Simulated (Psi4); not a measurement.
# C3H3N (SMILES C=CC#N) at 3 levels

Aim: a comparison of 3 runs (HF/3-21G, wB97X-V/6-311+G**, MP3/6-311+G**) of C3H3N. 

The results are computed with Psi4 1.11.

## 1. Starting point

C3H3N: 7 atoms, total charge 0, spin state singlet. SMILES: `C=CC#N`. One bond was lengthened or shortened from a relaxed shape.

Bond lengths: C1–C2 1.728 Å, C2–C3 1.423 Å, C3–N4 1.152 Å, C1–H5 1.083 Å, C1–H6 1.083 Å, C2–H7 1.085 Å. Angles: C1–C2–C3 122.7°, C2–C3–N4 178.9°, C1–C2–H7 121.5°, C3–C2–H7 115.8°, C2–C1–H5 121.6°, C2–C1–H6 120.6°, H5–C1–H6 117.9°.

## 2. The energy at HF/3-21G (run 1)

Input file job.py:

```python
import psi4

psi4.set_memory('2200 MB')
psi4.set_num_threads(1)
psi4.set_output_file('run.log', False)

mol = psi4.geometry("""
0 1
C     -0.814541     1.046829    -0.542533
C      0.371580     0.105220     0.289410
C      0.413320    -1.315880     0.218830
N      0.465120    -2.465750     0.175380
H     -1.578331     0.583969    -1.155273
H     -0.814201     2.126689    -0.464483
H      1.135950     0.570750     0.902750
symmetry c1
no_reorient
no_com
""")

psi4.set_options({
    'basis': '3-21G',
    'puream': True,
    'e_convergence': 1e-09,
    'd_convergence': 1e-08,
    'scf_type': 'pk',
})

e_tot, wfn = psi4.energy('hf', molecule=mol, return_wfn=True)
psi4.oeprop(wfn, 'WIBERG_LOWDIN_INDICES', 'DIPOLE', 'MAYER_INDICES', title='HF')
print('E =', round(e_tot, 9))
```

On the command line:

```console
python job.py
```

run.log:

```text
[...]
  Running in c1 symmetry.
[...]
  Nuclear repulsion =   84.578612244909692
[...]
  Multiplicity = 1
[...]
  Nalpha       = 14
  Nbeta        = 14
[...]
    Number of basis functions: 42
[...]
   @RHF iter   1:  -168.62632806697280   -1.43087e+00   8.77840e-03 ADIIS/DIIS
[...]
   @RHF iter  14:  -168.70971732536179   -7.67386e-13   4.66765e-09 DIIS
[...]
    Orbital Energies [Eh]
    ---------------------
    Doubly Occupied:
       1A    -15.507732     2A    -11.282106     3A    -11.276829
       4A    -11.227494     5A     -1.245567     6A     -1.017737
       7A     -0.904815     8A     -0.693939     9A     -0.617329
      10A     -0.586387    11A     -0.546995    12A     -0.509870
      13A     -0.460541    14A     -0.332184
[...]
  @RHF Final Energy:  -168.70971732536179
   => Energetics <=
    Nuclear Repulsion Energy =             84.5786122449096922
    One-Electron Energy =                -394.1576102790351115
    Two-Electron Energy =                 140.8692807087636538
    Total Energy =                       -168.7097173253617939
[...]
 Multipole Moments:
 ------------------------------------------------------------------------------------
     Multipole            Electronic (a.u.)      Nuclear  (a.u.)        Total (a.u.)
 ------------------------------------------------------------------------------------
 L = 1.  Multiply by 2.5417464519 to convert [e a0] to [Debye]
 Dipole X            :         -3.7991901            3.4419698           -0.3572202
 Dipole Y            :         29.9834179          -28.2737573            1.7096607
 Dipole Z            :         -0.7240931            0.5761699           -0.1479232
 Magnitude           :                                                    1.7528340
[...]
```

Standard output:

```text
E = -168.709717325
```

Wall time 1.5 s (1 thread of AMD EPYC 9R45 (Zen 5), shared host); peak memory 0.18 GiB.

## 3. The energy at wB97X-V/6-311+G(d,p) (run 2)

Input file input.in:

```
memory 2.2 GB

molecule {
  0 1
  C     -0.814541     1.046829    -0.542533
  C      0.371580     0.105220     0.289410
  C      0.413320    -1.315880     0.218830
  N      0.465120    -2.465750     0.175380
  H     -1.578331     0.583969    -1.155273
  H     -0.814201     2.126689    -0.464483
  H      1.135950     0.570750     0.902750
  symmetry c1
}

set {
  puream true
  e_convergence 1e-09
  d_convergence 1e-08
  scf_type pk
  dft_radial_points 99
  dft_spherical_points 590
}

E = energy("wb97x-v/6-311+G**")
print_variables()
```

On the command line:

```console
psi4 -i input.in -o input.out -n 1
```

input.out:

```text
[...]
  Running in c1 symmetry.
[...]
  Nuclear repulsion =   84.578612244909692
[...]
  Multiplicity = 1
[...]
  Nalpha       = 14
  Nbeta        = 14
[...]
    Number of basis functions: 106
[...]
   @RKS iter   1:  -170.58779675901113   -1.27430e+00   4.98867e-03 DIIS/ADIIS
[...]
   @RKS iter  14:  -170.72525093713543   -1.76215e-12   7.03039e-09 DIIS
[...]
    Orbital Energies [Eh]
    ---------------------
    Doubly Occupied:
       1A    -14.418505     2A    -10.374313     3A    -10.370447
       4A    -10.319550     5A     -1.053452     6A     -0.903265
       7A     -0.809115     8A     -0.637702     9A     -0.567236
      10A     -0.550867    11A     -0.491608    12A     -0.487080
      13A     -0.446767    14A     -0.351776
[...]
  @RKS Final Energy:  -170.72525093713543
   => Energetics <=
    Nuclear Repulsion Energy =             84.5786122449096922
    One-Electron Energy =                -395.9653852211311005
    Two-Electron Energy =                 157.1742697883361473
    DFT Exchange-Correlation Energy =     -16.6256615033945465
    Empirical Dispersion Energy =           0.0000000000000000
    VV10 Nonlocal Energy =                  0.1129137541444178
    Total Energy =                       -170.7252509371354279
[...]
 Multipole Moments:
 ------------------------------------------------------------------------------------
     Multipole            Electronic (a.u.)      Nuclear  (a.u.)        Total (a.u.)
 ------------------------------------------------------------------------------------
 L = 1.  Multiply by 2.5417464519 to convert [e a0] to [Debye]
 Dipole X            :          1.1409479           -1.4384981           -0.2975502
 Dipole Y            :         -3.2020858            4.8417256            1.6396398
 Dipole Z            :          0.6350079           -0.7427096           -0.1077017
 Magnitude           :                                                    1.6698966
[...]
```

Run time: 92 s. Hardware: 1 thread of AMD EPYC 9R45 (Zen 5), shared host; peak memory 1.1 GiB.

## 4. A single-point energy at MP3/6-311+G(d,p) (run 3)

Input file job.in:

```
memory 2200 mb

molecule m {
  0 1
  C     -0.814541     1.046829    -0.542533
  C      0.371580     0.105220     0.289410
  C      0.413320    -1.315880     0.218830
  N      0.465120    -2.465750     0.175380
  H     -1.578331     0.583969    -1.155273
  H     -0.814201     2.126689    -0.464483
  H      1.135950     0.570750     0.902750
  symmetry c1
}

set basis 6-311+G**
set puream true
set e_convergence 1e-09
set d_convergence 1e-08
set scf_type pk
set num_frozen_docc 4
set mp_type conv

energy_value, wavefunction = energy('mp3', return_wfn=True)
```

On the command line:

```console
psi4 -n 1 job.in job.out
```

job.out:

```text
[...]
  Running in c1 symmetry.
[...]
  Nuclear repulsion =   84.578612244909692
[...]
  Multiplicity = 1
[...]
  Nalpha       = 14
  Nbeta        = 14
[...]
    Number of basis functions: 106
[...]
   @RHF iter   1:  -169.59694638395888   -1.49490e+00   3.89341e-03 DIIS/ADIIS
[...]
   @RHF iter  14:  -169.69979070954528   -3.64651e-11   8.24089e-09 DIIS
[...]
    Orbital Energies [Eh]
    ---------------------
    Doubly Occupied:
       1A    -15.579497     2A    -11.353846     3A    -11.342673
       4A    -11.285634     5A     -1.231058     6A     -1.029565
       7A     -0.917743     8A     -0.705364     9A     -0.632341
      10A     -0.595919    11A     -0.562357    12A     -0.511678
      13A     -0.467802    14A     -0.340479
[...]
  @RHF Final Energy:  -169.69979070954528
   => Energetics <=
    Nuclear Repulsion Energy =             84.5786122449096922
    One-Electron Energy =                -395.4448982333389040
    Two-Electron Energy =                 141.1664952788839571
    Total Energy =                       -169.6997907095452831
[...]
 Multipole Moments:
 ------------------------------------------------------------------------------------
     Multipole            Electronic (a.u.)      Nuclear  (a.u.)        Total (a.u.)
 ------------------------------------------------------------------------------------
 L = 1.  Multiply by 2.5417464519 to convert [e a0] to [Debye]
 Dipole X            :          1.0399932           -1.4384981           -0.3985048
 Dipole Y            :         -3.0154093            4.8417256            1.8263163
 Dipole Z            :          0.5718665           -0.7427096           -0.1708431
 Magnitude           :                                                    1.8770788
[...]
	SCS-MP2 Total Energy (a.u.)        :  -170.28960524625245
	SOS-MP2 Total Energy (a.u.)        :  -170.28412004622166
[...]
	SOS-PI-MP2 Total Energy (a.u.)     :  -170.32906845673523
[...]
	MP2 Total Energy (a.u.)            :  -170.30057564631394
[...]
	SCS-MP3 Total Energy (a.u.)        :  -170.29068718467150
[...]
	MP3 Total Energy (a.u.)            :  -170.30490339999014
[...]
```

It took 11 s on 1 thread of AMD EPYC 9R45 (Zen 5), shared host; peak memory 1.3 GiB.

## 5. Overview of the runs

```
run              level               properties         integration grid  energy (Eh)  dipole moment (D)  HOMO energy (eV)  LUMO energy (eV)  wall time
  1           HF/3-21G  (wiberg, dipole, mayer)                        –  -168.709717               4.46             -9.04              0.92      1.5 s
  2  wB97X-V/6-311+G**                        –  99 radial × 590 angular  -170.725251               4.24             -9.57             -1.14       92 s
  3      MP3/6-311+G**                        –                        –  -170.304903                  –             -9.26              0.18       11 s
```

## 6. What came out

| quantity | value |
| --- | --- |
| run 3: total energy | -170.30490 Eh |
| run 3: HOMO energy (Hartree–Fock orbitals) | -9.26 eV |
| run 3: LUMO energy (Hartree–Fock orbitals) | 0.18 eV |
| run 3: HOMO–LUMO gap (Hartree–Fock orbitals) | 9.45 eV |
| run 3: correlation energy (4 core orbitals frozen) | -605.1 mEh |

All runs together took 1.7 min, the longest 92 s.
